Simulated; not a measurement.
Input (PBE0/def2-TZVP):

Input:
```yaml
crystal:
  periodic: [false, false, false]
  atoms:
    - {symbol: N, position_ang: [-0.00000000, -0.00000000, -0.61062679]}
    - {symbol: O, position_ang: [0.00000000, 0.00000000, 0.53429844]}
basis:
  gaussian:
    orbitals: def2-TZVP
hamiltonian:
  xc: {name: PBE0}
magnetization: {spin_polarized: true, initial_magnetization: 1}
relax: {f_tol: 0.003, max_steps: 100}
```

Output:

```
Functional definition: PBE0
integrals: 0.01 GiB planned
306 factors; their error is unknown
mean field: 0.13 GiB planned
mean field evaluation 1: about -3531.6574 eV, gradient 1.3e1 eV
mean field evaluation 2: about -3531.7013 eV, gradient 1.3e1 eV
mean field evaluation 4: about -3532.1983 eV, gradient 7.3e-1 eV
mean field evaluation 8: about -3532.2159 eV, gradient 3.0e-2 eV
mean field evaluation 16: about -3532.2159 eV, gradient 1.2e-5 eV
mean field -3532.21594443 eV, -129.8065417357 hartree, gradient 1.2e-5 eV, S^2 0.753528; 0 other end points of the search recorded, 0 dependent functions left out
the calculation of the forces begins
reference -3532.21595728 eV, -129.8065422082 hartree; 8, 7 occupied and 54, 55 virtual orbitals, 306 factors
relax step   1: F+E_penalty+E_count = -3532.21594443 eV  Δ(F+E_penalty+E_count) = +0.000e0 eV  max|allowed force component| = 5.751e-1 eV/Å  Δτ_max = 0.0000 Å  (31 SCF iters, accepted)
these checks for a lower state are left out or cut short: starts, cluster_reference, orbital_swaps, neighbouring_geometries, increment
integrals: 0.01 GiB planned
306 factors; their error is unknown
mean field: 0.13 GiB planned
mean field -3532.21743579 eV, -129.8065965421 hartree, gradient 1.1e-5 eV, S^2 0.753483; 0 other end points of the search recorded, 0 dependent functions left out
the calculation of the forces begins
reference -3532.21744862 eV, -129.8065970137 hartree; 8, 7 occupied and 54, 55 virtual orbitals, 306 factors
relax step   2: F+E_penalty+E_count = -3532.21743579 eV  Δ(F+E_penalty+E_count) = -1.491e-3 eV  max|allowed force component| = 3.584e-2 eV/Å  Δτ_max = 0.0024 Å  (36 SCF iters, accepted)
these checks for a lower state are left out or cut short: starts, cluster_reference, orbital_swaps, neighbouring_geometries, increment
integrals: 0.01 GiB planned
306 factors; their error is unknown
mean field: 0.13 GiB planned
mean field evaluation 32: about -3532.2174 eV, gradient 1.1e-5 eV
mean field -3532.21744147 eV, -129.8065967509 hartree, gradient 1.1e-5 eV, S^2 0.753480; 0 other end points of the search recorded, 0 dependent functions left out
the calculation of the forces begins
reference -3532.21745430 eV, -129.8065972225 hartree; 8, 7 occupied and 54, 55 virtual orbitals, 306 factors
relax step   3: F+E_penalty+E_count = -3532.21744147 eV  Δ(F+E_penalty+E_count) = -5.681e-6 eV  max|allowed force component| = 4.706e-4 eV/Å  Δτ_max = 0.0002 Å  (36 SCF iters, accepted)
integrals: 0.01 GiB planned
306 factors; their error is unknown
mean field: 0.13 GiB planned
mean field -3532.21744147 eV, -129.8065967509 hartree, gradient 1.1e-5 eV, S^2 0.753480; 1 other end points of the search recorded, 0 dependent functions left out
the calculation of the forces begins
reference -3532.21745430 eV, -129.8065972225 hartree; 8, 7 occupied and 54, 55 virtual orbitals, 306 factors
Total energy: -3532.21745430 eV, -129.8065972225 hartree
Atom 0 at     0.000000    -0.000000    -0.608037 Å, force    -0.000000     0.000000    -0.000471 eV/Å
Atom 1 at    -0.000000     0.000000     0.531709 Å, force     0.000000    -0.000000     0.000471 eV/Å
Dipole moment:    -0.000000     0.000000     0.029232 e Å
```
